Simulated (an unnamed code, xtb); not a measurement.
## Two structures of BH6Si2−

We compare a, a singlet given by its coordinates, with b, `[SiH2]=[BH-][SiH3]`, a singlet. Both are isolated ions in the gas phase, relaxed with PBE0-D3(BJ)/def2-SVPD.

a (Å):

```xyz
9

B    -1.6646    0.2951    0.8453
Si   -0.8206   -1.0249   -1.0337
Si   -0.0172    0.9574   -0.1004
H    -2.6845    0.9228    0.6093
H     0.0464   -1.8558   -0.0717
H     1.2970    0.9647    0.6290
H    -1.5022   -0.0930    1.9898
H    -1.9885   -0.8596    0.2175
H    -0.0841    2.2173   -0.9196
```

Close contacts (Å): B1–Si2 2.45, B1–Si3 2.01, Si2–Si3 2.33, B1–H4 1.22, B1–H7 1.22, B1–H8 1.35, Si2–H5 1.54, Si2–H8 1.72, Si3–H6 1.50, Si3–H9 1.50.

b (Å):

```xyz
9

B    -0.3127    1.2663    1.1510
Si   -1.1003   -0.4102    1.0591
Si   -0.0677    2.2177   -0.5685
H    -1.4080   -1.3546    2.1977
H    -1.5583   -1.0866   -0.2059
H     0.0377    1.7638    2.2035
H    -0.5578    1.4620   -1.7820
H    -0.7563    3.5674   -0.7006
H     1.3599    2.5853   -0.9428
```

Energies in hartree; the thermal terms are from PBE0-D3(BJ)/def2-SVPD harmonic frequencies (ideal gas, rigid rotor, one conformer each, 298.15 K, 1 atm) and include the zero-point energy:

|  | a | b |
| --- | --- | --- |
| E, CCSD(T)/def2-SVPD | −606.206184 | −606.204851 |
| E, MP2/def2-SVPD | −606.133520 | −606.131933 |
| E, MP2/def2-TZVPPD | −606.420537 | −606.419852 |
| zero-point energy | 0.053226 | 0.051001 |
| H(298 K) − E | 0.059529 | 0.058124 |
| G(298 K) − E | 0.025659 | 0.022210 |

Q: Correct the CCSD(T) difference for the basis set by the MP2 change, then work out ΔE, ΔE₀, ΔH and ΔG for a → b in kcal/mol (1 Eh = 627.51 kcal/mol) and the equilibrium ratio [b]/[a].

A: 1. Differences b − a: CCSD(T) +0.001333, MP2 in the small set +0.001587, MP2 in the large set +0.000685 Eh.
2. ΔE = +0.001333 + (+0.000685 − (+0.001587)) = +0.000431 Eh = +0.27 kcal/mol.
3. ΔE₀ = ΔE + ΔZPE = +0.000431 + (−0.002225) Eh = −1.13 kcal/mol.
4. ΔH = ΔE + (−0.001405) Eh = −0.61 kcal/mol.
5. ΔG = ΔE + (−0.003449) Eh = −1.89 kcal/mol, so ΔS = (ΔH − ΔG)/T = +18.0 J/(mol K).
6. kT = 0.9442 mEh, so K = [b]/[a] = exp(−ΔG/kT) = exp(+3.20) ≈ 24.

The sums favour b, but ΔE leans on the basis-set step (CCSD(T) alone has the other sign or is under 1 kcal/mol), so the order isn't settled. An error of 1 kcal/mol in ΔG would change K by a factor of 5.4. Mirror images and further conformers aren't counted.

Other levels gave ΔE = +5.7 (PBE0-D3(BJ)/def2-SVPD); −4.0 (HF/def2-SVPD); +1.0 (MP2/def2-SVPD); +0.8 (CCSD(T)/def2-SVPD) kcal/mol. The correlated steps freeze 11 core orbitals. Programs: unnamed code.

Hardware: 14 runs behind this (inputs of 9 atoms), on 2 threads of Intel Xeon 6975P-C (Granite Rapids). The unnamed code was a development build.
